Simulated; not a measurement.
# C2H5Si+: structure from calculated spectroscopic constants

These gas-phase data were calculated for one isomer of C2H5Si+ at B3LYP-D3(BJ)/6-311G** (harmonic, unscaled wavenumbers; equilibrium rotational constants with average atomic masses):

| Property | Result |
| --- | --- |
| rotational constants | 19.9, 10.51, 7.555 GHz |
| all wavenumbers above 1500 cm⁻¹ | 3169, 3154, 3092, 3086, 2277 |

Candidates:

(1) `C1C[SiH+]1`, a singlet
(2) `C=[Si+]C`, a singlet
(3) `C=C[SiH2+]`, a singlet

Question: Which structure fits?

Answer: Candidate (1). The band at 2277 cm⁻¹ lies where the Si–H stretch is expected; (2) has no mode between 2000 and 2380 cm⁻¹. 1 mode lies between 2000 and 2380 cm⁻¹, one for each Si–H bond, while (3) has 2.

The same quantities for all candidates:

|  | rotational constants (GHz) | wavenumbers above 1500 cm⁻¹ | E above the lowest, B3LYP-D3(BJ)/6-311G** (kcal/mol) |
| --- | --- | --- | --- |
| (1) | 19.9, 10.51, 7.555 | 3169, 3154, 3092, 3086, 2277 | 26.1 |
| (2) | 50.15, 5.413, 5.217 | 3169, 3150, 3086, 3083, 3011 | 20.9 |
| (3) | 39.91, 5.877, 5.122 | 3221, 3162, 3129, 2346, 2297, 1597 | 0.0 |

Harmonic stretches to hydrogen usually lie a few per cent above observed fundamentals. Each candidate is one conformer. Programs: an electronic-structure code.

Timing: 6 timed runs behind this (inputs of 8 atoms) took 20 s to 2.6 min of wall time each (median 1.8 min), on one thread of Intel Xeon at 2.5 GHz (Skylake/Cascade Lake). Launch command: `dft run input.yaml --threads 1 --pin off --max-ram 2610MiB --events-out events.jsonl --progress --plain --runs-dir runs`. The hosts were shared, and the program was a development build.
